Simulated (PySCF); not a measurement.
C2H3F3N (doublet state).
Z-matrix (Å and degrees, GFN2-xTB geometry), rows numbered from 1:
```
N 
C   1  1.3858
C   2  1.5360  1  117.15
F   3  1.3402  2  111.97  1    48.77
F   3  1.3417  2  111.82  1   168.86
F   3  1.3397  2  112.03  1   -71.14
H   1  1.0168  2  113.75  3    -9.33
H   2  1.1034  1  109.17  3  -124.11
H   2  1.1069  1  108.84  3   122.28
```

The hyperfine couplings belong to this conformer and change with its torsions.

The species is `[NH]CC(F)(F)F` [radical].

Level of theory: UKS B3LYP, pcH-1 on C F H N, non-relativistic, mean-field spin-orbit, GIAO in PySCF 2.14.0. Isolated species at its GFN2-xTB geometry (one conformer only). A GFN2-xTB geometry isn't a minimum of the functional, and hyperfine couplings can be far from their values at a DFT geometry. The SCF solution wasn't tested for stability.

(1) Match the computed a_iso(1H) values +158.6, -60.9 MHz (means over equivalent nuclei) with the sites H7; H8/H9.

Results:

(1) 
| site | a_iso (MHz) | ρ(0) (bohr⁻³) | position | distance from N1 (Å) | bound to | spin population there | largest \|T\| (MHz) |
| --- | --- | --- | --- | --- | --- | --- | --- |
| H7 | -60.9 | -0.0136 | 1 bond from N1 | 1.02 | N1 | +0.97 | 62.6 |
| H8/H9 | +158.6 | +0.0355 | 2 bonds from N1 | 2.03 | C2 | -0.08 | 11.2 |

ρ(0) is the spin density at the nucleus and T the dipolar tensor; entries for several nuclei are means. The largest Mulliken spin populations are on N1 (+0.97), H9 (+0.08) and C2 (-0.08). No atom but N1 exceeds +0.15.

Examples of negative spin density at the nucleus (bohr⁻³): C2 (-0.0348) and H7 (-0.0136).

Means are taken over nuclei equivalent by connectivity, which assumes that they swap fast. The 1H value of +158.6 MHz is a mean of couplings from 126.4 to 190.8 MHz in this one geometry, not an average over conformers.

Time: 47 s of wall time (with the writing of density and orbital grids); peak memory 0.56 GiB. Hardware: AMD EPYC, one thread, shared host with 64 logical CPUs at a one-minute load of 52.
